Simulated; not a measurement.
Molecular dynamics of H₇NSi

input.yaml

```yaml
crystal:
  periodic: [false, false, false]
  atoms:
    - { symbol: Si, position_ang: [-0.286596, 0.025428, -0.094894] }
    - { symbol: H, position_ang: [-0.00332, -0.923577, 1.54243] }
    - { symbol: H, position_ang: [0.915264, 0.82958, 0.292803] }
    - { symbol: H, position_ang: [-0.876482, 0.864811, -1.228588] }
    - { symbol: H, position_ang: [-0.075946, -1.299283, -0.75663] }
    - { symbol: "N", position_ang: [-1.849871, 0.163191, 1.011475] }
    - { symbol: H, position_ang: [-2.722823, -0.224398, 0.625689] }
    - { symbol: H, position_ang: [-2.036601, 1.102872, 1.388428] }
    - { symbol: H, position_ang: [-1.096325, -0.538624, 1.674586] }
basis:
  gaussian: { orbitals: "6-31G*" }
hamiltonian:
  xc: pbe
  dispersion: d4
md:
  timestep: 0.5
  n_steps: 200
  ensemble: nve
  temperature: 100.0
  initial_velocities: maxwell_boltzmann
  seed: 8745
```

Run as:

```bash
$ dft run input.yaml --threads 1 --pin off --max-ram 2048MiB --backend cpu --events-out ev --progress --plain --runs-dir out
```

It starts at the highest image of a converged band. Of that band: Beside the main top the profile has a ripple of under 15 meV (maxima at images 4, 7), which may be a very shallow well or noise. A structure lower than the last end lies on the path between it and the top, so the climb from that side starts below the end, which may itself be a saddle point or a shallow side well. Neighbouring images differ by up to 1.7 eV, so the band resolves the path poorly. A vibrational analysis at the climbing image gives one clearly imaginary mode, 1341i cm⁻¹: a first-order saddle point.

Output, in part (step lines, the closing report, with atoms numbered from 0):

```
md step     0: t =     0.00 fs  T =   100.0 K  F+E_penalty+E_count = -9472.45858109 eV  E_kin = 0.090482 eV  conserved = -9472.36809909 eV  (22 SCF iters)
md step     1: t =     0.50 fs  T =    97.6 K  F+E_penalty+E_count = -9472.45641690 eV  E_kin = 0.088350 eV  conserved = -9472.36806694 eV  (20 SCF iters)
md step     2: t =     1.00 fs  T =    91.4 K  F+E_penalty+E_count = -9472.45066610 eV  E_kin = 0.082684 eV  conserved = -9472.36798191 eV  (20 SCF iters)
md step     3: t =     1.50 fs  T =    82.7 K  F+E_penalty+E_count = -9472.44266352 eV  E_kin = 0.074791 eV  conserved = -9472.36787292 eV  (20 SCF iters)
md step     4: t =     2.00 fs  T =    73.3 K  F+E_penalty+E_count = -9472.43412334 eV  E_kin = 0.066349 eV  conserved = -9472.36777392 eV  (21 SCF iters)
md step     5: t =     2.50 fs  T =    65.1 K  F+E_penalty+E_count = -9472.42660601 eV  E_kin = 0.058894 eV  conserved = -9472.36771238 eV  (20 SCF iters)
md step     6: t =     3.00 fs  T =    59.0 K  F+E_penalty+E_count = -9472.42108510 eV  E_kin = 0.053384 eV  conserved = -9472.36770085 eV  (20 SCF iters)
md step     7: t =     3.50 fs  T =    55.3 K  F+E_penalty+E_count = -9472.41774915 eV  E_kin = 0.050015 eV  conserved = -9472.36773403 eV  (20 SCF iters)
[... lines left out ...]
Total energy: -9473.90281403 eV, -348.1595067736 hartree
Atom 0 at    -0.498039     0.148075    -0.253921 Å, force    -1.055915     0.349861     1.612268 eV/Å
Atom 1 at     4.104428    -4.912346     7.494400 Å, force     0.407799     0.027070    -0.399374 eV/Å
Atom 2 at     0.405413     0.755269     0.790071 Å, force     0.065235    -0.198632    -0.099526 eV/Å
Atom 3 at    -0.074281     0.784453    -1.532471 Å, force    -0.432388     0.317462    -0.289979 eV/Å
Atom 4 at    -0.126455    -1.304232    -0.500812 Å, force    -0.323291     0.111453     0.237214 eV/Å
Atom 5 at    -2.118776     0.515568     0.516830 Å, force     0.800618    -0.757850    -1.593049 eV/Å
Atom 6 at    -3.021529     0.141261     0.186391 Å, force     0.598195     0.162593     0.070233 eV/Å
Atom 7 at    -2.208068     0.909107     1.447669 Å, force     0.347567     0.015102     0.062841 eV/Å
Atom 8 at     4.652166    -4.875898     6.957793 Å, force    -0.407820    -0.027059     0.399373 eV/Å
Dipole moment:    -0.258842    -0.036066     0.095823 e Å
```

The steps, from the saved trajectory:

```tsv
time (fs)	T (K)	potential energy less start (eV)	conserved less start (meV/atom)
0.0	100	0.000	0.00
3.0	59	0.037	0.04
6.0	48	0.047	0.03
9.0	71	0.026	0.03
12.0	133	-0.029	0.06
15.0	315	-0.194	0.01
18.0	696	-0.539	0.01
21.0	1199	-0.994	0.04
24.0	1646	-1.400	-0.15
27.0	1814	-1.552	-0.12
30.0	1790	-1.529	0.02
33.0	1677	-1.427	0.08
36.0	1557	-1.318	0.04
39.0	1601	-1.359	-0.09
42.0	1703	-1.451	-0.07
45.0	1780	-1.520	0.06
48.0	1799	-1.537	0.02
51.0	1711	-1.458	-0.03
54.0	1624	-1.379	-0.04
57.0	1573	-1.333	0.01
60.0	1586	-1.344	0.09
63.0	1684	-1.433	-0.02
66.0	1731	-1.477	-0.10
69.0	1682	-1.432	-0.02
72.0	1603	-1.360	0.07
75.0	1547	-1.309	0.07
78.0	1582	-1.341	-0.06
81.0	1634	-1.389	-0.11
84.0	1642	-1.395	0.01
87.0	1640	-1.393	0.11
90.0	1653	-1.405	0.03
93.0	1665	-1.417	-0.10
96.0	1643	-1.397	-0.08
99.0	1649	-1.401	0.04
```

The run went to its last step. The conserved energy stayed within 0.15 meV per atom of its start (net change -0.081 meV per atom), so the integration is sound. The kinetic energy rose, since the run started high on the potential surface and went downhill. It ends in pieces (H2 + H5NSi), so much of that is their flight and rotation, not heat. A run of 0.1 ps of so small a system gives no equilibrium averages. The orbitals stay closed-shell, which can raise the energy where a bond breaks towards radicals; this wasn't checked here.

Between its relaxed ends the band would form Si1–N6, H2–H9 and break Si1–H2, N6–H9. These pairs go: Si1–N6 1.92 → 1.83 Å, H2–H9 1.17 → 0.77 Å, Si1–H2 1.91 → 10.34 Å, N6–H9 1.22 → 10.79 Å. In the last frame they stand as after the step (other bonds may differ from the relaxed reactants and products). It ends as H2 + H5NSi. Pairs count as bonded within 1.25 times the sum of covalent radii (0.12 Å more for H–H).

Last frame:

```xyz
9
Properties=species:S:1:pos:R:3
Si -0.498 0.148 -0.254
H 4.104 -4.912 7.494
H 0.405 0.755 0.790
H -0.074 0.784 -1.532
H -0.127 -1.304 -0.501
N -2.119 0.516 0.517
H -3.022 0.141 0.186
H -2.208 0.909 1.448
H 4.652 -4.876 6.958
```

The run took 4.1 min on 1 thread of Arm Neoverse V1 (shared host), peak memory 0.09 GiB.
